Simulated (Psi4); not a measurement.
# PH2 (SMILES [PH2]) at CASSCF(9,9)/def2-TZVP (density fitting, density fitting for correlation, nat orbs yes, sweep point 6)

Aim: the energy change on altering one bond length of PH2 at CASSCF(9,9)/def2-TZVP (density fitting, density fitting for correlation, nat orbs yes, sweep point 6), from 2 runs. 

The results are computed with Psi4 1.11.

## 1. The molecule

The species is PH2 (3 atoms), meant as a doublet with charge 0. As SMILES, `[PH2]`. Geometry: relaxed at GFN2-xTB.

Bond lengths: P1–H2 1.392 Å, P1–H3 1.392 Å. Angles: H2–P1–H3 91.4°.

## 2. A single-point energy at CASSCF(9,9)/def2-TZVP (density fitting, density fitting for correlation, nat orbs yes, sweep point 6)

Input file calc.inp:

```
memory 1600 mb

molecule system {
  0 2
  P      0.97220740    -0.57211458     0.47749600
  H      0.21072336     1.94142903     0.32582658
  H     -1.18293076    -1.36933334    -0.80332258
  units bohr
  symmetry c1
}

set reference rohf
set puream true
set scf_type df
set restricted_docc [4]
set active [9]
set mcscf_type df
set mcscf_maxiter 80
set mcscf_r_convergence 0.0001
set mcscf_e_convergence 1e-06
set nat_orbs true
set maxiter 150

E, wfn = energy('casscf/def2-TZVP', return_wfn=True)
```

Launch:

```bash
$ psi4 calc.inp calc.out -n 1
```

calc.out:

```text
[...]
  Running in c1 symmetry.
[...]
  Nuclear repulsion =   11.669271140864288
[...]
  Multiplicity = 2
[...]
  Nalpha       = 9
  Nbeta        = 8
[...]
    Number of basis functions: 49
[...]
   @DF-ROHF iter   1:  -341.85720807994340   -4.51291e-01   2.89845e-03 DIIS
[...]
   @DF-ROHF iter   9:  -341.87624422135144   -7.33280e-12   5.95689e-09 DIIS
[...]
    Orbital Energies [Eh]
    ---------------------
    Doubly Occupied:
       1A    -79.947299     2A     -7.493176     3A     -5.385556
       4A     -5.385409     5A     -5.384889     6A     -0.825948
       7A     -0.526710     8A     -0.419635
    Singly Occupied:
       9A     -0.157266
[...]
Warning: iopen=0,opentype!=closed. Making iopen=1
[...]
      Warning! Maxstep = 0.54, scaling to 0.50
   @DF-MCSCF  2:   -341.921107320417   -2.8448e-02  2.43e-03  4.43e-07    9    1  TS
[...]
   @DF-MCSCF Final Energy: -341.933718002617695
[...]
   ==> Energetics <==
    SCF energy =         -341.876244221351442
    Total MCSCF energy = -341.933718002617695
[...]
 Multipole Moments:
 ------------------------------------------------------------------------------------
     Multipole            Electronic (a.u.)      Nuclear  (a.u.)        Total (a.u.)
 ------------------------------------------------------------------------------------
 L = 1.  Multiply by 2.5417464519 to convert [e a0] to [Debye]
 Dipole X            :          1.3278713           -1.5599025           -0.2320312
 Dipole Y            :         -0.7053529            0.8286003            0.1232474
 Dipole Z            :          0.0000000           -0.0000000            0.0000000
 Magnitude           :                                                    0.2627325
[...]
```

Run time: 19 s. Hardware: 1 thread of Intel Xeon Platinum 8259CL at 2.50GHz (Skylake/Cascade Lake), shared host; peak memory 0.21 GiB.

## 3. The distorted shape at the same level

Input file calc.in:

```
memory 1600 MB

molecule geom {
  0 2
  P      1.35295698    -1.82890907     0.55333260
  H      0.21072336     1.94142903     0.32582658
  H     -0.80218118    -2.62612783    -0.72748598
  units bohr
  symmetry c1
}

set basis def2-TZVP
set reference rohf
set puream true
set scf_type df
set restricted_docc [4]
set active [9]
set mcscf_type df
set mcscf_maxiter 80
set mcscf_r_convergence 0.0001
set mcscf_e_convergence 1e-06
set nat_orbs true
set maxiter 150

energy("casscf")
print_variables()
```

Launch:

```bash
$ psi4 -n 1 calc.in calc.out
```

calc.out:

```text
[...]
  Running in c1 symmetry.
[...]
  Nuclear repulsion =    9.711586888549226
[...]
  Multiplicity = 2
[...]
  Nalpha       = 9
  Nbeta        = 8
[...]
    Number of basis functions: 49
[...]
   @DF-ROHF iter   1:  -341.77143941405069   -6.13826e-01   2.90152e-03 DIIS
[...]
   @DF-ROHF iter  10:  -341.79786967090922   -4.03588e-12   5.23544e-09 DIIS
[...]
    Orbital Energies [Eh]
    ---------------------
    Doubly Occupied:
       1A    -79.995844     2A     -7.535127     3A     -5.426523
       4A     -5.426468     5A     -5.425783     6A     -0.798316
       7A     -0.481288     8A     -0.385251
    Singly Occupied:
       9A     -0.170195
[...]
Warning: iopen=0,opentype!=closed. Making iopen=1
[...]
   @DF-MCSCF Final Energy: -341.881316912512432
[...]
   ==> Energetics <==
    SCF energy =         -341.797869670909222
    Total MCSCF energy = -341.881316912512432
[...]
 Multipole Moments:
 ------------------------------------------------------------------------------------
     Multipole            Electronic (a.u.)      Nuclear  (a.u.)        Total (a.u.)
 ------------------------------------------------------------------------------------
 L = 1.  Multiply by 2.5417464519 to convert [e a0] to [Debye]
 Dipole X            :          1.5823141           -1.7376284           -0.1553143
 Dipole Y            :         -1.6764830            1.4353504           -0.2411326
 Dipole Z            :          0.0000000            0.0000000            0.0000000
 Magnitude           :                                                    0.2868231
[...]
```

Run time: 26 s. Hardware: 1 thread of Intel Xeon Platinum 8259CL at 2.50GHz (Skylake/Cascade Lake), shared host; peak memory 0.2 GiB.

## 4. What came out

Level: CASSCF(9,9)/def2-TZVP (density fitting, density fitting for correlation, nat orbs yes, sweep point 6).

| quantity | value |
| --- | --- |
| first shape: total energy | -341.93372 Eh |
| first shape: dipole moment (correlated density) | 0.67 D |
| distorted shape: total energy | -341.88132 Eh |
| distorted shape: dipole moment (correlated density) | 0.73 D |
| energy change with the P1–H2 bond stretched from 1.392 to 2.088 Å | 1.426 eV |

What this shows: With the P1–H2 bond stretched from 1.392 to 2.088 Å the energy rises by 1.43 eV (138 kJ/mol). The first shape isn't relaxed at this level, so the change isn't measured from a minimum.
